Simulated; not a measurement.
Species: C₂H₂O₂, SMILES `O=CC=O` (charge 0, multiplicity 1).

Give a relaxed geometry from B3LYP-D3(BJ)/def2-TZVP.

This is not unique; one that fits is the end point of this relaxation, the planar s-trans conformer (other conformers can exist; outside a Z-matrix the atoms follow the SMILES, hydrogens last).
Bonds (Å): O1–C2 1.201, C2–C3 1.524, C2–H5 1.107, C3–O4 1.201, C3–H6 1.107. Angles (°): O1–C2–C3 121.6, O1–C2–H5 123.6, C3–C2–H5 114.8, C2–C3–O4 121.6, C2–C3–H6 114.8, O4–C3–H6 123.6.
